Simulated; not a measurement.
Worked example: correlation energy of H₂B–Al, singlet

Geometry: a point of a stretch scan, not a stationary point.

```xyz
4

B     0.0000   -0.0216    1.4705
Al    0.0000   -0.0216   -0.7700
H     0.0000    1.8367    2.7031
H     0.0000   -1.0266    2.1371
```

Basis 6-31G. Correlated methods freeze the noble-gas cores, which leaves 8 electrons in 20 orbitals. Prefix R: restricted or restricted open-shell reference.

Full CI is exact within this basis and frozen core; it isn't the basis-set limit.

Runs differ by some tens of microhartree through their thresholds, so steps under 0.03 kcal/mol mean nothing.

```csv
level,total energy (hartree)
RHF,-267.522098
RMP2,-267.609316
RCCSD,-267.653054
RCCSD(T),-267.657054
RCCSDT,-267.658109
RCCSDT(Q),-267.658241
RCCSDTQ,-267.658289
full CI,-267.658298
```

**Question.** What is the correlation energy at full CI, and what share of it do RMP2 and RCCSD recover?

**Answer.** E(corr) = -267.658298 − (-267.522098) = -0.136200 hartree = -3.706 eV. RMP2: -0.087218 / -0.136200 = 64.04 %. RCCSD: -0.130956 / -0.136200 = 96.15 %.

**Question.** By how many kcal/mol does RCCSD(T) miss full CI (1 hartree = 627.509 kcal/mol), and which steps make up the rest?

**Answer.** -267.657054 − (-267.658298) = 0.001244 hartree = 0.78 kcal/mol. Steps: RCCSDT − RCCSD(T) = -0.66, RCCSDT(Q) − RCCSDT = -0.08, RCCSDTQ − RCCSDT(Q) = -0.03, full CI − RCCSDTQ = -0.01 kcal/mol. That is within 1 kcal/mol of the reference in this basis, which itself misses far more of the correlation at the basis-set limit.

Run times: 24 timed runs behind this (inputs of 4 atoms) took 0.43 to 71 s of wall time each (median 3.8 s), on one thread of Intel Xeon at 2.3 GHz. Among them: CCSD(T)/6-31G (2 runs), 0.83 to 3.3 s each; CCSDT(Q)/6-31G (2 runs), 1 to 6 s each; CCSDTQ/6-31G, 10 s. Launch command: `dft run in.yaml --threads 1 --pin off --events-out ev --progress --plain --max-ram 1536MiB`. Each time covers all that its run computed. The hosts were shared with other jobs. The program was a development build.
